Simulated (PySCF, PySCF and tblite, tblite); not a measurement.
# C₅H₁₀: conformers and averaged spectra, part 2 of 3

PySCF and tblite. Atoms count from 0. The steps go on from the part before.

## Step 9: Couplings, conformer 1: B3LYP/pcJ-1

What the job is given:

```
{"job": {"xc": "B3LYP", "basis": "pcJ-1", "kind": "j"}, "charge": 0, "multiplicity": 1}
C      2.206384     0.440952    -0.343795
C      1.094960     0.112605     0.315306
C     -0.280414     0.018019    -0.279384
C     -1.225455     1.019955     0.383742
C     -0.820636    -1.407418    -0.164613
H      3.177267     0.488925     0.156789
H      2.185665     0.675283    -1.413657
H      1.159792    -0.115485     1.388953
H     -0.201762     0.273169    -1.351142
H     -0.855483     2.050313     0.275766
H     -1.326199     0.810672     1.461706
H     -2.231872     0.967540    -0.060328
H     -0.157987    -2.127463    -0.667177
H     -0.906738    -1.710874     0.891953
H     -1.821936    -1.488204    -0.616032
```

The program printed:

```text
coarse grid: 11632 points
cycle   1  E = -196.4553205266  dE =  1.855e-01  |g| = 4.533e-01  |ddm| = 2.829e+00
cycle   2  E = -196.4371402048  dE =  1.818e-02  |g| = 5.250e-01  |ddm| = 8.168e-01
cycle   3  E = -196.5105605061  dE = -7.342e-02  |g| = 4.783e-02  |ddm| = 4.646e-01
cycle   4  E = -196.5105465366  dE =  1.397e-05  |g| = 4.794e-02  |ddm| = 7.479e-02
cycle   5  E = -196.5111175329  dE = -5.710e-04  |g| = 7.064e-03  |ddm| = 3.655e-02
cycle   6  E = -196.5111282690  dE = -1.074e-05  |g| = 2.053e-03  |ddm| = 6.191e-03
cycle   7  E = -196.5111292272  dE = -9.582e-07  |g| = 2.172e-04  |ddm| = 1.561e-03
final grid: 109760 points
cycle   8  E = -196.5545078379  dE = -9.584e-05  |g| = 6.076e-03  |ddm| = 2.136e-02
cycle   9  E = -196.5545024219  dE =  5.416e-06  |g| = 7.509e-03  |ddm| = 1.095e-02
cycle  10  E = -196.5545170201  dE = -1.460e-05  |g| = 1.160e-03  |ddm| = 6.580e-03
cycle  11  E = -196.5545172222  dE = -2.021e-07  |g| = 7.439e-04  |ddm| = 1.331e-03
cycle  12  E = -196.5545173597  dE = -1.375e-07  |g| = 7.520e-05  |ddm| = 5.116e-04
cycle  13  E = -196.5545173609  dE = -1.269e-09  |g| = 1.562e-05  |ddm| = 6.789e-05
cycle  14  E = -196.5545173610  dE = -5.645e-11  |g| = 2.184e-06  |ddm| = 1.423e-05
converged SCF energy = -196.5545173610

Indirect spin-spin couplings (Hz)
  i      j    bonds     total        FC       PSO       DSO        SD
  0 C    1 C    1     76.796    86.684   -10.031     0.144         -
  0 C    2 C    2      1.071     1.443    -0.339    -0.034         -
  0 C    3 C    3      3.776     3.675     0.157    -0.056         -
  0 C    4 C    3      3.756     3.656     0.157    -0.056         -
  0 C    5 H    1    168.169   167.087     0.557     0.525         -
  0 C    6 H    1    163.754   162.656     0.533     0.565         -
  0 C    7 H    2      1.338     3.065    -1.229    -0.498         -
  0 C    8 H    3      6.598     6.938    -0.390     0.050         -
  0 C    9 H    4     -0.223    -0.205     0.036    -0.055         -
  0 C   10 H    4     -0.202    -0.205     0.277    -0.274         -
  0 C   11 H    4      1.003     1.013     0.326    -0.336         -
  0 C   12 H    4     -0.223    -0.204     0.033    -0.052         -
  0 C   13 H    4     -0.202    -0.205     0.276    -0.273         -
  0 C   14 H    4      0.995     1.005     0.326    -0.335         -
  1 C    2 C    1     44.009    45.359    -1.589     0.239         -
  1 C    3 C    2     -1.576    -1.403    -0.192     0.018         -
  1 C    4 C    2     -1.598    -1.424    -0.192     0.018         -
  1 C    5 H    2     -0.950     0.857    -1.300    -0.507         -
  1 C    6 H    2     -1.353     0.580    -1.456    -0.477         -
  1 C    7 H    1    156.677   155.638     0.192     0.848         -
  1 C    8 H    2     -3.430    -3.070    -0.297    -0.063         -
  1 C    9 H    3      1.837     1.791    -0.031     0.078         -
  1 C   10 H    3      3.551     3.588    -0.099     0.061         -
  1 C   11 H    3     10.447    10.474     0.388    -0.415         -
  1 C   12 H    3      1.844     1.798    -0.031     0.078         -
  1 C   13 H    3      3.536     3.573    -0.098     0.061         -
  1 C   14 H    3     10.433    10.459     0.389    -0.415         -
  2 C    3 C    1     35.875    36.095    -0.425     0.204         -
  2 C    4 C    1     35.851    36.071    -0.425     0.204         -
  2 C    5 H    3     11.858    11.946     0.347    -0.435         -
  2 C    6 H    3      7.385     7.529    -0.182     0.038         -
  2 C    7 H    2      4.757     4.862     0.046    -0.151         -
  2 C    8 H    1    131.585   129.872     0.656     1.057         -
  2 C    9 H    2     -2.798    -2.810     0.129    -0.118         -
  2 C   10 H    2     -4.005    -4.093     0.193    -0.105         -
  2 C   11 H    2     -2.844    -2.872     0.144    -0.116         -
  2 C   12 H    2     -2.800    -2.811     0.129    -0.117         -
  2 C   13 H    2     -3.998    -4.086     0.193    -0.105         -
  2 C   14 H    2     -2.843    -2.871     0.144    -0.116         -
  3 C    4 C    2     -0.401    -0.196    -0.200    -0.005         -
  3 C    5 H    4     -1.351    -1.352     0.280    -0.279         -
  3 C    6 H    4     -1.579    -1.564     0.150    -0.165         -
  3 C    7 H    3      3.033     3.035     0.024    -0.026         -
  3 C    8 H    2     -2.778    -2.743     0.102    -0.136         -
  3 C    9 H    1    135.025   133.307     1.099     0.619         -
  3 C   10 H    1    130.863   129.060     1.157     0.646         -
  3 C   11 H    1    132.423   130.637     1.164     0.622         -
  3 C   12 H    3     11.753    11.794     0.417    -0.458         -
  3 C   13 H    3      3.052     3.064     0.010    -0.022         -
  3 C   14 H    3      2.613     2.628    -0.006    -0.009         -
  4 C    5 H    4     -1.377    -1.378     0.280    -0.279         -
  4 C    6 H    4     -1.596    -1.581     0.148    -0.163         -
  4 C    7 H    3      2.996     2.998     0.026    -0.028         -
  4 C    8 H    2     -2.792    -2.757     0.101    -0.136         -
  4 C    9 H    3     11.760    11.801     0.417    -0.458         -
  4 C   10 H    3      3.044     3.057     0.010    -0.023         -
  4 C   11 H    3      2.624     2.639    -0.006    -0.008         -
  4 C   12 H    1    135.067   133.350     1.098     0.619         -
  4 C   13 H    1    130.875   129.072     1.157     0.646         -
  4 C   14 H    1    132.408   130.623     1.164     0.622         -
  5 H    6 H    2      2.384     2.160     3.669    -3.444         -
  5 H    7 H    3     11.158    11.611     0.101    -0.554         -
  5 H    8 H    4     -0.238    -0.070     1.437    -1.605         -
  5 H   11 H    5     -0.191    -0.114     1.242    -1.319         -
  5 H   14 H    5     -0.199    -0.122     1.243    -1.320         -
  6 H    7 H    3     17.871    18.403     2.645    -3.177         -
  6 H    8 H    4     -0.583    -0.598    -1.673     1.689         -
  6 H   11 H    5     -0.515    -0.445     0.798    -0.868         -
  6 H   14 H    5     -0.520    -0.450     0.796    -0.866         -
  7 H    8 H    3     10.768    10.897     2.659    -2.787         -
  7 H    9 H    4     -0.234    -0.165     0.487    -0.557         -
  7 H   10 H    4     -0.213    -0.257    -1.045     1.088         -
  7 H   12 H    4     -0.235    -0.165     0.495    -0.565         -
  7 H   13 H    4     -0.213    -0.256    -1.037     1.080         -
  8 H    9 H    3      3.899     3.982     0.234    -0.317         -
  8 H   10 H    3     14.656    14.743     2.669    -2.757         -
  8 H   11 H    3      3.546     3.634     0.280    -0.368         -
  8 H   12 H    3      3.890     3.972     0.235    -0.317         -
  8 H   13 H    3     14.668    14.756     2.669    -2.757         -
  8 H   14 H    3      3.567     3.655     0.278    -0.366         -
  9 H   10 H    2    -13.786   -13.878     2.512    -2.420         -
  9 H   11 H    2    -13.391   -13.471     2.615    -2.535         -
  9 H   12 H    4      3.446     3.496     1.746    -1.796         -
  9 H   13 H    4     -0.351    -0.272     1.513    -1.591         -
 10 H   11 H    2    -13.974   -14.074     2.507    -2.407         -
 10 H   12 H    4     -0.352    -0.274     1.512    -1.590         -
 10 H   13 H    4     -0.231    -0.257    -1.092     1.118         -
 10 H   14 H    4     -0.356    -0.254     0.506    -0.609         -
 11 H   13 H    4     -0.356    -0.254     0.503    -0.605         -
 11 H   14 H    4     -0.222    -0.243    -1.184     1.204         -
 12 H   13 H    2    -13.778   -13.870     2.513    -2.421         -
 12 H   14 H    2    -13.386   -13.466     2.615    -2.535         -
 13 H   14 H    2    -13.979   -14.079     2.507    -2.406         -
```

Run time: 27 s. Hardware: 1 thread of Arm Neoverse V1, shared host; peak memory 0.97 GiB.

This run: HOMO -7.14 eV, LUMO 0.22 eV; dipole 0.32 D.

## Step 10: Couplings, conformer 2: B3LYP/pcJ-1

What the job is given:

```
{"job": {"xc": "B3LYP", "basis": "pcJ-1", "kind": "j"}, "charge": 0, "multiplicity": 1}
C      1.945697     0.137655     0.776644
C      1.137073     0.440550    -0.239947
C     -0.217204    -0.145800    -0.529950
C     -1.264514     0.967204    -0.610749
C     -0.640755    -1.235498     0.443386
H      2.911311     0.635682     0.896216
H      1.684759    -0.614619     1.525947
H      1.464219     1.208642    -0.953324
H     -0.149073    -0.598693    -1.538586
H     -0.975918     1.742558    -1.337402
H     -1.386729     1.456262     0.369055
H     -2.243871     0.567102    -0.915960
H     -1.617691    -1.653159     0.156824
H      0.084767    -2.062597     0.469323
H     -0.736483    -0.837297     1.466611
```

The program printed:

```text
coarse grid: 11632 points
cycle   1  E = -196.4534446460  dE =  1.956e-01  |g| = 4.589e-01  |ddm| = 2.854e+00
cycle   2  E = -196.4323928748  dE =  2.105e-02  |g| = 5.414e-01  |ddm| = 8.218e-01
cycle   3  E = -196.5100213833  dE = -7.763e-02  |g| = 3.427e-02  |ddm| = 4.620e-01
cycle   4  E = -196.5100879438  dE = -6.656e-05  |g| = 2.889e-02  |ddm| = 5.185e-02
cycle   5  E = -196.5102756577  dE = -1.877e-04  |g| = 8.078e-03  |ddm| = 2.517e-02
cycle   6  E = -196.5102910557  dE = -1.540e-05  |g| = 2.339e-03  |ddm| = 7.638e-03
cycle   7  E = -196.5102923438  dE = -1.288e-06  |g| = 3.534e-04  |ddm| = 1.785e-03
final grid: 109760 points
cycle   8  E = -196.5533910726  dE = -1.040e-04  |g| = 6.152e-03  |ddm| = 2.555e-02
cycle   9  E = -196.5533862392  dE =  4.833e-06  |g| = 7.455e-03  |ddm| = 1.061e-02
cycle  10  E = -196.5534005863  dE = -1.435e-05  |g| = 7.590e-04  |ddm| = 6.099e-03
cycle  11  E = -196.5534005953  dE = -8.906e-09  |g| = 7.304e-04  |ddm| = 1.079e-03
cycle  12  E = -196.5534007285  dE = -1.333e-07  |g| = 8.136e-05  |ddm| = 5.402e-04
cycle  13  E = -196.5534007300  dE = -1.503e-09  |g| = 1.973e-05  |ddm| = 7.578e-05
cycle  14  E = -196.5534007301  dE = -8.743e-11  |g| = 4.020e-06  |ddm| = 1.820e-05
converged SCF energy = -196.5534007301

Indirect spin-spin couplings (Hz)
  i      j    bonds     total        FC       PSO       DSO        SD
  0 C    1 C    1     77.111    86.932    -9.968     0.147         -
  0 C    2 C    2     -0.097     0.312    -0.373    -0.036         -
  0 C    3 C    3      3.466     3.397     0.129    -0.061         -
  0 C    4 C    3      4.983     5.051    -0.075     0.008         -
  0 C    5 H    1    168.147   167.034     0.571     0.542         -
  0 C    6 H    1    164.055   162.967     0.481     0.607         -
  0 C    7 H    2      0.489     2.224    -1.245    -0.490         -
  0 C    8 H    3      5.700     5.794     0.286    -0.380         -
  0 C   10 H    4     -0.302    -0.287     0.066    -0.080         -
  0 C   11 H    4      1.420     1.427     0.351    -0.357         -
  0 C   12 H    4      1.313     1.390     0.280    -0.357         -
  0 C   13 H    4      0.382     0.480    -0.213     0.115         -
  1 C    2 C    1     43.971    45.316    -1.583     0.238         -
  1 C    3 C    2     -1.444    -1.259    -0.204     0.020         -
  1 C    4 C    2     -0.539    -0.343    -0.200     0.003         -
  1 C    5 H    2     -0.590     1.222    -1.315    -0.497         -
  1 C    6 H    2     -1.640     0.283    -1.454    -0.469         -
  1 C    7 H    1    157.922   156.864     0.233     0.825         -
  1 C    8 H    2     -8.152    -8.071    -0.063    -0.018         -
  1 C    9 H    3      3.190     3.233    -0.133     0.090         -
  1 C   10 H    3      2.153     2.113    -0.011     0.051         -
  1 C   11 H    3     10.505    10.531     0.387    -0.412         -
  1 C   12 H    3     10.719    10.809     0.337    -0.427         -
  1 C   13 H    3      1.579     1.746    -0.168     0.001         -
  1 C   14 H    3      2.209     2.378    -0.151    -0.018         -
  2 C    3 C    1     35.796    35.993    -0.400     0.204         -
  2 C    4 C    1     37.652    38.046    -0.602     0.208         -
  2 C    5 H    3     10.588    10.717     0.307    -0.436         -
  2 C    6 H    3      5.870     5.970    -0.086    -0.014         -
  2 C    7 H    2      4.714     4.882    -0.018    -0.150         -
  2 C    8 H    1    128.976   127.138     0.803     1.035         -
  2 C    9 H    2     -2.807    -2.850     0.171    -0.127         -
  2 C   10 H    2     -3.911    -3.977     0.161    -0.095         -
  2 C   11 H    2     -2.772    -2.792     0.138    -0.118         -
  2 C   12 H    2     -2.677    -2.683     0.118    -0.111         -
  2 C   13 H    2     -3.278    -3.311     0.147    -0.114         -
  2 C   14 H    2     -4.331    -4.412     0.173    -0.093         -
  3 C    4 C    2      0.322     0.529    -0.203    -0.004         -
  3 C    5 H    4     -1.772    -1.767     0.272    -0.277         -
  3 C    6 H    4     -1.719    -1.707     0.198    -0.210         -
  3 C    7 H    3      3.102     3.099    -0.004     0.007         -
  3 C    8 H    2     -6.724    -6.703     0.107    -0.128         -
  3 C    9 H    1    132.568   130.790     1.157     0.621         -
  3 C   10 H    1    133.523   131.793     1.087     0.643         -
  3 C   11 H    1    133.054   131.286     1.149     0.620         -
  3 C   12 H    3      2.661     2.675    -0.013    -0.001         -
  3 C   13 H    3     11.481    11.521     0.415    -0.455         -
  3 C   14 H    3      2.741     2.769    -0.011    -0.017         -
  4 C    5 H    4      0.514     0.536     0.306    -0.328         -
  4 C    6 H    4      0.318     0.253    -0.219     0.284         -
  4 C    7 H    3      6.097     6.156     0.401    -0.460         -
  4 C    8 H    2     -3.405    -3.364     0.093    -0.134         -
  4 C    9 H    3     11.385    11.430     0.411    -0.456         -
  4 C   10 H    3      3.352     3.367     0.001    -0.015         -
  4 C   11 H    3      2.141     2.160    -0.011    -0.008         -
  4 C   12 H    1    132.815   130.978     1.197     0.641         -
  4 C   13 H    1    132.667   130.859     1.153     0.656         -
  4 C   14 H    1    131.213   129.387     1.144     0.681         -
  5 H    6 H    2      1.696     1.452     3.589    -3.345         -
  5 H    7 H    3     11.912    12.374     0.053    -0.514         -
  5 H    8 H    4     -2.924    -2.801     1.437    -1.560         -
  5 H   12 H    5     -0.156    -0.057     1.440    -1.539         -
  6 H    7 H    3     18.655    19.185     2.630    -3.160         -
  6 H    8 H    4     -3.034    -2.887     1.109    -1.257         -
  6 H   11 H    5     -0.358    -0.280     1.011    -1.089         -
  7 H    8 H    3      4.331     4.368     0.280    -0.317         -
  7 H   10 H    4     -0.300    -0.226     0.502    -0.576         -
  7 H   12 H    4      1.227     1.290     1.713    -1.775         -
  7 H   13 H    4     -0.555    -0.433     1.454    -1.575         -
  7 H   14 H    4     -0.640    -0.519     1.505    -1.626         -
  8 H    9 H    3      3.483     3.551     0.294    -0.361         -
  8 H   10 H    3     15.236    15.320     2.693    -2.777         -
  8 H   11 H    3      4.994     5.076     0.234    -0.317         -
  8 H   12 H    3      4.024     4.113     0.240    -0.329         -
  8 H   13 H    3      3.498     3.594     0.234    -0.330         -
  8 H   14 H    3     14.271    14.355     2.680    -2.764         -
  9 H   10 H    2    -13.941   -14.033     2.504    -2.412         -
  9 H   11 H    2    -13.801   -13.893     2.591    -2.499         -
  9 H   13 H    4      3.610     3.666     1.733    -1.789         -
  9 H   14 H    4     -0.319    -0.227     1.480    -1.571         -
 10 H   11 H    2    -13.187   -13.274     2.538    -2.451         -
 10 H   12 H    4     -0.371    -0.261     0.476    -0.586         -
 10 H   13 H    4     -0.343    -0.265     1.508    -1.586         -
 10 H   14 H    4     -0.250    -0.268    -1.135     1.153         -
 11 H   14 H    4     -0.316    -0.204     0.490    -0.602         -
 12 H   13 H    2    -13.961   -14.059     2.545    -2.447         -
 12 H   14 H    2    -14.044   -14.151     2.463    -2.356         -
 13 H   14 H    2    -13.486   -13.604     2.447    -2.328         -
```

Run time: 27 s. Hardware: 1 thread of Arm Neoverse V1, shared host; peak memory 0.97 GiB.

In short: HOMO -7.11 eV, LUMO 0.22 eV; dipole 0.40 D.

(Continued in part 3 of 3.)
